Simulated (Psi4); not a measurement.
# PBE/def2-SVP run of C2H2N2S (1,3,4-Thiadiazole)

What is the vertical ionisation energy of C2H2N2S (1,3,4-Thiadiazole) at PBE/def2-SVP? 

The calculation is run with Psi4 1.11.

1 further run of the same task is left out (set aside as unsound or not needed).

## 1. Starting point

C2H2N2S: 7 atoms, total charge 0, spin state singlet. As SMILES, `c1nncs1`. Geometry: relaxed at PBE0-D4/def2-TZVP.

Bond lengths: C1–N2 1.295 Å, N2–N3 1.351 Å, N3–C4 1.295 Å, C1–S5 1.712 Å, C4–S5 1.712 Å, C1–H6 1.081 Å, C4–H7 1.081 Å. Angles: C1–N2–N3 112.6°, N2–C1–S5 114.2°, N2–N3–C4 112.6°, N3–C4–S5 114.2°, C1–S5–C4 86.4°, N2–C1–H6 123.1°, S5–C1–H6 122.6°, N3–C4–H7 123.1°, S5–C4–H7 122.6°.

## 2. Energy and forces at PBE/def2-SVP

c2h2n2s.py

```python
import psi4

psi4.set_memory(2200000000)
psi4.set_num_threads(1)
psi4.core.set_output_file('run.log', False)

mol = psi4.geometry("""
C     -0.83501328     1.29829854     1.60226099
N     -2.36879059    -0.22311996     0.45306184
N     -1.20449253    -1.61571584    -1.34346299
C      1.18523623    -1.11803756    -1.51501233
S      2.22192108     1.14335989     0.55370865
H     -1.42487240     2.56056000     3.09571154
H      2.42599260    -2.04534507    -2.84626769
units bohr
symmetry c1
""")

psi4.set_options({
    'basis': 'def2-SVP',
    'puream': True,
    'e_convergence': 1e-09,
    'd_convergence': 1e-08,
    'scf_type': 'pk',
    'dft_radial_points': 99,
    'dft_spherical_points': 590,
})

E = psi4.gradient('pbe')
print('gradient / Eh bohr^-1')
print(E.np.round(6))
```

Started as:

```bash
$ python c2h2n2s.py
```

run.log:

```text
[...]
  Running in c1 symmetry.
[...]
  Nuclear repulsion =  208.478373714105828
[...]
  Multiplicity = 1
[...]
  Nalpha       = 22
  Nbeta        = 22
[...]
    Number of basis functions: 84
[...]
   @RKS iter   1:  -584.03280241168682    4.24399e-01   9.79214e-03 ADIIS/DIIS
[...]
   @RKS iter  14:  -584.42500031130135   -1.93268e-12   5.74929e-10 DIIS
[...]
    Orbital Energies [Eh]
    ---------------------
    Doubly Occupied:
       1A    -88.087759     2A    -14.027568     3A    -14.027344
       4A     -9.964475     5A     -9.964437     6A     -7.734267
       7A     -5.760558     8A     -5.756809     9A     -5.754519
      10A     -0.961346    11A     -0.758269    12A     -0.753946
      13A     -0.577013    14A     -0.542225    15A     -0.472291
      16A     -0.410264    17A     -0.394536    18A     -0.391513
      19A     -0.281818    20A     -0.271732    21A     -0.268855
      22A     -0.221022
[...]
  @RKS Final Energy:  -584.42500031130135
   => Energetics <=
    Nuclear Repulsion Energy =            208.4783737141058282
    One-Electron Energy =               -1214.9981467047998649
    Two-Electron Energy =                 472.7750943204371197
    DFT Exchange-Correlation Energy =     -50.6803216410443724
    Empirical Dispersion Energy =           0.0000000000000000
    VV10 Nonlocal Energy =                  0.0000000000000000
    Total Energy =                       -584.4250003113013463
[...]
 Multipole Moments:
 ------------------------------------------------------------------------------------
     Multipole            Electronic (a.u.)      Nuclear  (a.u.)        Total (a.u.)
 ------------------------------------------------------------------------------------
 L = 1.  Multiply by 2.5417464519 to convert [e a0] to [Debye]
 Dipole X            :          0.8200187            0.2273919            1.0474106
 Dipole Y            :          0.4219527            0.1170480            0.5390008
 Dipole Z            :          0.2043661            0.0566405            0.2610066
 Magnitude           :                                                    1.2065302
[...]
  -Total Gradient:
     Atom            X                  Y                   Z
    ------   -----------------  -----------------  -----------------
       1       -0.000447869609    -0.005274579896    -0.005401344177
       2        0.017539072201     0.009528082026     0.004897737216
       3        0.018120580846     0.008820510026     0.003992854340
       4       -0.006339970233     0.001786309058     0.003702415195
       5       -0.023316795557    -0.012002841947    -0.005808426340
       6        0.003148251885    -0.008510535136    -0.009828888690
       7       -0.008697129528     0.005656212517     0.008447185397
[...]
```

On the terminal:

```text
gradient / Eh bohr^-1
[[-0.000448 -0.005275 -0.005401]
 [ 0.017539  0.009528  0.004898]
 [ 0.018121  0.008821  0.003993]
 [-0.00634   0.001786  0.003702]
 [-0.023317 -0.012003 -0.005808]
 [ 0.003148 -0.008511 -0.009829]
 [-0.008697  0.005656  0.008447]]
```

Wall time 19 s (1 thread of Intel Xeon Platinum 8375C at 2.90GHz (Ice Lake), shared host); peak memory 1.1 GiB.

## 3. The doublet cation

input.json

```json
{
 "schema_name": "qcschema_input",
 "schema_version": 1,
 "molecule": {
  "schema_name": "qcschema_molecule",
  "schema_version": 2,
  "symbols": ["C", "N", "N", "C", "S", "H", "H"],
  "geometry": [-0.83501328, 1.29829854, 1.60226099, -2.36879059, -0.22311996, 0.45306184, -1.20449253, -1.61571584, -1.34346299, 1.18523623, -1.11803756, -1.51501233, 2.22192108, 1.14335989, 0.55370865, -1.4248724, 2.56056, 3.09571154, 2.4259926, -2.04534507, -2.84626769],
  "molecular_charge": 1,
  "molecular_multiplicity": 2,
  "fix_symmetry": "c1",
  "fix_com": true,
  "fix_orientation": true
 },
 "driver": "gradient",
 "model": {
  "method": "pbe",
  "basis": "def2-SVP"
 },
 "keywords": {
  "reference": "uks",
  "puream": true,
  "e_convergence": 1e-09,
  "d_convergence": 1e-08,
  "scf_type": "pk",
  "dft_radial_points": 99,
  "dft_spherical_points": 590,
  "maxiter": 100,
  "scf_properties": ["MAYER_INDICES", "WIBERG_LOWDIN_INDICES", "LOWDIN_CHARGES"]
 }
}
```

Started as:

```bash
$ psi4 --qcschema input.json -n 1 --memory 2200MB
```

stdout:

```text
[...]
  Running in c1 symmetry.
[...]
  Nuclear repulsion =  208.478373714105828
[...]
  Multiplicity = 2
[...]
  Nalpha       = 22
  Nbeta        = 21
[...]
    Number of basis functions: 84
[...]
   @UKS iter   1:  -583.66564486625805    7.91557e-01   8.94981e-03 ADIIS/DIIS
[...]
   @UKS iter  17:  -584.06834930902573   -1.70530e-12   1.63481e-09 DIIS
[...]
   @S^2 Observed:                7.539719323E-01
[...]
    Orbital Energies [Eh]
    ---------------------
    Alpha Occupied:
       1A    -88.342597     2A    -14.345623     3A    -14.345403
       4A    -10.230693     5A    -10.230654     6A     -7.988011
       7A     -6.016116     8A     -6.009678     9A     -6.007773
      10A     -1.246890    11A     -1.033914    12A     -1.017860
      13A     -0.853216    14A     -0.792185    15A     -0.734510
      16A     -0.678655    17A     -0.646295    18A     -0.636834
      19A     -0.560982    20A     -0.548133    21A     -0.532417
      22A     -0.531625
    Alpha Virtual:
      23A     -0.324077    24A     -0.295593    25A     -0.259046
[...]
  @UKS Final Energy:  -584.06834930902573
   => Energetics <=
    Nuclear Repulsion Energy =            208.4783737141058282
    One-Electron Energy =               -1203.3459486238564295
    Two-Electron Energy =                 461.0991539848911316
    DFT Exchange-Correlation Energy =     -50.2999283841662290
    Empirical Dispersion Energy =           0.0000000000000000
    VV10 Nonlocal Energy =                  0.0000000000000000
    Total Energy =                       -584.0683493090257343
[...]
 Multipole Moments:
 ------------------------------------------------------------------------------------
     Multipole            Electronic (a.u.)      Nuclear  (a.u.)        Total (a.u.)
 ------------------------------------------------------------------------------------
 L = 1.  Multiply by 2.5417464519 to convert [e a0] to [Debye]
 Dipole X            :        -12.9651914           13.6402133            0.6750219
 Dipole Y            :         -6.6713198            7.0186884            0.3473687
 Dipole Z            :         -3.2312499            3.3994662            0.1682163
 Magnitude           :                                                    0.7775708
[...]
  -Total Gradient:
     Atom            X                  Y                   Z
    ------   -----------------  -----------------  -----------------
       1        0.008696830193    -0.012985475261    -0.016131001123
       2       -0.034782702574     0.054558715915     0.067244935910
       3        0.049923869955    -0.046767390399    -0.063467603061
       4       -0.011710909328     0.011437675540     0.015373259166
       5       -0.007095051586    -0.003654523501    -0.001767248020
       6        0.004539438499    -0.009727250100    -0.011506404103
       7       -0.009565106663     0.007141522342     0.010255651012
[...]
```

The result, in JSON:

```text
{
 "driver": "gradient",
 "model": {
  "method": "pbe",
  "basis": "def2-SVP"
 },
 "success": true,
 "return_result": [0.0086968301926314, -0.01298547526131466, -0.01613100112277957, -0.03478270257441962, 0.05455871591523159, 0.06724493591030752, 0.04992386995466891, -0.04676739039882777, -0.06346760306142751, -0.011710909328238095, 0.011437675539916314, 0.015373259165604364, -0.007095051586246626, -0.003654523501231882, -0.0017672480199096702, 0.00453943849865715, -0.009727250099840268, -0.01150640410253917, -0.009565106663481038, 0.007141522341790246, 0.010255651012276656],
 "properties": {
  "calcinfo_nbasis": 84,
  "calcinfo_nmo": 84,
  "calcinfo_nalpha": 22,
  "calcinfo_nbeta": 21,
  "calcinfo_natom": 7,
  "nuclear_repulsion_energy": 208.47837371410583,
  "return_energy": -584.0683493090257,
  "return_gradient": [0.0086968301926314, -0.01298547526131466, -0.01613100112277957, -0.03478270257441962, 0.05455871591523159, 0.06724493591030752, 0.04992386995466891, -0.04676739039882777, -0.06346760306142751, -0.011710909328238095, 0.011437675539916314, 0.015373259165604364, -0.007095051586246626, -0.003654523501231882, -0.0017672480199096702, 0.00453943849865715, -0.009727250099840268, -0.01150640410253917, -0.009565106663481038, 0.007141522341790246, 0.010255651012276656],
  "scf_one_electron_energy": -1203.3459486238564,
  "scf_two_electron_energy": 461.09915398489113,
  "scf_xc_energy": -50.29992838416623,
  "scf_dipole_moment": [0.6750219380164193, 0.3473686552330628, 0.1682162692274578],
  "scf_total_energy": -584.0683493090257,
  "scf_total_gradient": [0.0086968301926314, -0.01298547526131466, -0.01613100112277957, -0.03478270257441962, 0.05455871591523159, 0.06724493591030752, 0.04992386995466891, -0.04676739039882777, -0.06346760306142751, -0.011710909328238095, 0.011437675539916314, 0.015373259165604364, -0.007095051586246626, -0.003654523501231882, -0.0017672480199096702, 0.00453943849865715, -0.009727250099840268, -0.01150640410253917, -0.009565106663481038, 0.007141522341790246, 0.010255651012276656],
  "scf_iterations": 17
 }
}
```

It took 32 s on 1 thread of Intel Xeon Platinum 8375C at 2.90GHz (Ice Lake), shared host; peak memory 1.1 GiB.

## 4. What came out

At PBE/def2-SVP:

| quantity | value |
| --- | --- |
| singlet C2H2N2S: total energy | -584.42500 Eh |
| singlet C2H2N2S: dipole moment | 3.07 D |
| singlet C2H2N2S: HOMO energy | -6.01 eV |
| singlet C2H2N2S: LUMO energy | -2.08 eV |
| singlet C2H2N2S: HOMO–LUMO gap | 3.94 eV |
| singlet C2H2N2S: largest force on an atom | 1.381 eV/Å |
| doublet cation: total energy | -584.06835 Eh |
| doublet cation: HOMO energy (highest over α and β) | -14.28 eV |
| doublet cation: LUMO energy (lowest over α and β) | -13.37 eV |
| doublet cation: ⟨S²⟩ | 0.754 |
| doublet cation: largest force on an atom | 4.799 eV/Å |
| vertical ionisation energy (to the doublet cation) | 9.705 eV |

**Reading.** Removing an electron at fixed nuclei costs 9.70 eV (936 kJ/mol). The largest force (singlet C2H2N2S) is 1.38 eV/Å: the shape isn't a stationary point for this species at this level. The negative HOMO energy of the first species, 6.01 eV, lies 3.69 eV below that difference.
